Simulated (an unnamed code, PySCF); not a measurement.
System: methylborane, CH5B (charge 0, singlet). 
Coordinates optimised at B3LYP-D3(BJ)/def2-TZVP (unnamed code):
SMILES: BC
```xyz
7

B      0.8690    -0.0191     0.0480
C     -0.6804     0.0301    -0.0086
H      1.4362    -0.9603     0.5159
H      1.5284     0.8539    -0.4310
H     -1.1090     1.0318    -0.0666
H     -0.9283    -0.4579    -0.9677
H     -1.1895    -0.5528     0.7605
```
Charge 0, spin multiplicity 1.


Property: enthalpy of formation at 298 K (from the atomisation energy, B3LYP-D3(BJ)/def2-TZVP harmonic zero-point and thermal terms from the unnamed code, and the atoms' enthalpies of formation in the G2/97 table, which holds older values for B and Si; no spin-orbit terms, and no core term in the frozen-core levels), in kJ/mol. Valence correlation only, unless marked. UHF or UKS for open shells. Spin-orbit coupling is left out. No relativistic terms. The coupled-cluster limit lacks core correlation, which all-electron functionals hold. CBS marks a two-point X^-3 extrapolation of the correlation energy; Hartree-Fock from the larger set.

```
level                                        program  enthalpy of formation at 298 K (kJ/mol)  minus last row
------------------------------------  --------------  ---------------------------------------  --------------
HF/STO-3G                                    unnamed                                    -90.4          -132.6
HF/def2-TZVPPD                               unnamed                                    542.9           500.7
HF/aug-cc-pVQZ                               unnamed                                    541.1           498.9
M06-L-D4/def2-TZVPD                    PySCF + dftd4                                     25.4           -16.8
r2SCAN-D3(BJ)/def2-TZVPD             unnamed + dftd3                                     23.7           -18.5
PBE0/def2-TZVPD                              unnamed                                     33.8            -8.4
r2SCANh/def2-TZVPD                           unnamed                                     30.9           -11.3
HSE06/def2-TZVPD                             unnamed                                     32.0           -10.2
CAM-B3LYP-D4/def2-TZVPD              unnamed + dftd4                                     11.2           -31.0
wB97X-V/def2-TZVPD                           unnamed                                     30.1           -12.1
MP2/CBS(def2-TZVPPD,def2-QZVPPD)             unnamed                                     32.7            -9.5
RI-MP2/def2-QZVPP                            unnamed                                     49.8             7.6
RI-MP2/CBS(aug-cc-pVTZ,aug-cc-pVQZ)          unnamed                                     32.0           -10.2
RI-MP2/CBS(def2-TZVPPD,def2-QZVPPD)          unnamed                                     32.8            -9.4
SCS-MP2/aug-cc-pVDZ                          unnamed                                    167.4           125.2
SCS-MP2/def2-TZVPPD                          unnamed                                     62.9            20.7
CCSD/CBS(cc-pVTZ,cc-pVQZ)                    unnamed                                     60.8            18.6
CCSD(T)/cc-pVDZ                              unnamed                                    192.5           150.3
CCSD(T)/cc-pwCVTZ                            unnamed                                     82.6            40.4
CCSD(T)/def2-QZVPPD                          unnamed                                     57.7            15.5
CCSD(T)/CBS(def2-TZVPPD,def2-QZVPPD)         unnamed                                     42.2             0.0
```
